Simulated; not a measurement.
InAgO2 (R-3m, No. 166) was calculated with LDA (PAW).

Numerical settings: plane-wave cutoff 520 eV, 12×12×12 k mesh, Fermi–Dirac smearing 0.01 eV, no spin polarisation, scalar-relativistic PAW data made under PBE.

Cell (measured lattice):

```cif
data_Ag3In3O6
_chemical_formula_sum 'Ag3 O6 In3'
_space_group_name_H-M_alt 'R-3m :H'
_space_group_IT_number 166
_space_group_name_Hall '-R 3 2"'
_cell_length_a 3.27680
_cell_length_b 3.27680
_cell_length_c 18.87790
_cell_angle_alpha 90.000
_cell_angle_beta 90.000
_cell_angle_gamma 120.000
loop_
_atom_site_label
_atom_site_type_symbol
_atom_site_symmetry_multiplicity
_atom_site_Wyckoff_symbol
_atom_site_fract_x
_atom_site_fract_y
_atom_site_fract_z
_atom_site_occupancy
Ag1 Ag 3 a 0.00000 0.00000 0.00000 1
O1 O 6 c 0.00000 0.00000 0.11000 1
In1 In 3 b 0.00000 0.00000 0.50000 1
```
(The calculation used a cell of 4 atoms; values per cell refer to that cell.)

Task: Give the computed band gap and smallest direct gap on the k points sampled.

Result: 
- band gap = 0.29 eV
- smallest direct gap on the k points sampled = 1.00 eV

Note: cell and atoms aren't relaxed at this level (largest force component 0.23 eV/Å, pressure -4.6 GPa).

Spin–orbit coupling is not included.

The computed numbers hold no vibrational or temperature effects.

Computing time: very roughly 21 core-seconds.
